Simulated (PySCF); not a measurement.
Gas-phase reaction: Al(CH3)2OH + 2 C3H5 (allyl) = Al(CH3)3 + 4 CH2 + CO

Energies from PySCF, thermal terms from the rigid-rotor harmonic-oscillator model, ideal gas at 1 bar. † marks an energy on the PBE0/def2-TZVP geometry and frequencies; other levels use their own. MP2 freezes the core. 6-31G* has spherical d functions here. Open shells (unrestricted): C3H5 (allyl) (multiplicity 2), CH2 (multiplicity 3); the rest are closed-shell singlets. B3LYP is the form with VWN-RPA correlation. Al(CH3)2OH: computed as isolated molecules; such fragments, hydroxides, amides, oligomers or adducts are transient or little studied in the gas. MP2 isn't extrapolated to the basis-set limit. Warning, spin contamination: C3H5 (allyl) (HF/6-31G*, HF/def2-TZVP†, MP2/def2-TZVPP†).

```json
[
 {"level": "B3LYP/def2-TZVP†", "ΔH°(298 K), kJ": "1423"},
 {"level": "HF/6-31G*", "ΔH°(298 K), kJ": "962"},
 {"level": "HF/def2-TZVP†", "ΔH°(298 K), kJ": "972"},
 {"level": "MP2/def2-TZVPP†", "ΔH°(298 K), kJ": "?"},
 {"level": "PBE/def2-SVP", "ΔH°(298 K), kJ": "1487"},
 {"level": "PBE/def2-TZVP†", "ΔH°(298 K), kJ": "?"},
 {"level": "r2SCAN/def2-TZVP†", "ΔH°(298 K), kJ": "?"},
 {"level": "LDA/def2-TZVP†", "ΔH°(298 K), kJ": "?"},
 {"level": "ωB97X-V/def2-TZVP†", "ΔH°(298 K), kJ": "1458"}
]
```

Problem. What belongs in the gaps?

Solution. 
- MP2/def2-TZVPP†, ΔH°(298 K), kJ: 1369
- PBE/def2-TZVP†, ΔH°(298 K), kJ: 1469
- r2SCAN/def2-TZVP†, ΔH°(298 K), kJ: 1395
- LDA/def2-TZVP†, ΔH°(298 K), kJ: 1712
